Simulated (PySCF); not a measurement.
# How long do these jobs take?

Single jobs in PySCF with density fitting, those on clusters of several parts including the runs of the parts alone, on shared hosts, each launched as `OMP_NUM_THREADS=1 python cluster_run.py task.json out`; times are rough.

| system (of a reaction: its main species) | parts or species | job | basis functions | threads × CPU | wall time | peak memory (GiB) |
| --- | --- | --- | --- | --- | --- | --- |
| C2H9NSi | 4 | reaction energy, PBE0-D3(BJ)/def2-TZVPD | 251 | 1 × Arm Neoverse N1 | 51 s | 0.7 |
| pyrazole and thiocyanate | 2 | interaction energy with counterpoise and decomposition, B3LYP-D3(BJ)/def2-SVPD | 199 | 1 × Arm Neoverse N1 | 57 s | 0.77 |
| water and ammonia | 2 | vibrations by differences of gradients, PBE0-D3(BJ)/def2-TZVPD | 122 | 1 × Arm Neoverse N1 | 3.6 min | 0.59 |
| Al2H4O5 | 1 | excited states, CAM-B3LYP/def2-SVPD, 6 singlets, 2 triplets, polarisability, ionisation by delta-SCF | 195 | 1 × Arm Neoverse N1 | 4.3 min | 1 |
| SiH3N | 1 | EPR g and hyperfine tensors, BHandHLYP/IGLO-III on N Si, pcH-1 on H | 109 | 1 × Arm Neoverse N1 | 16 s | 0.31 |

| system (of a reaction: its main species) | parts or species | job | basis functions | threads × CPU |
| --- | --- | --- | --- | --- |
| fluoride and 2 × water | 3 | vibrations by differences of gradients, PBE0-D3(BJ)/def2-SVPD | 101 | 1 × Arm Neoverse N1 |
| C2H6BCl | 4 | reaction energy, PBE0-D3(BJ)/def2-TZVPD | 222 | 1 × Arm Neoverse N1 |
| fluorosilane and bromide | 2 | core levels, SCAN, 2 core holes | 162 | 1 × Arm Neoverse N1 |

Task: Estimate wall time and peak memory of the jobs in the second table.

Result: fluoride and 2 × water, vibrations by differences of gradients: 3.2 min, 0.5 GiB; C2H6BCl, reaction energy: 35 s, 0.7 GiB; fluorosilane and bromide, core levels: 36 s, 0.6 GiB.
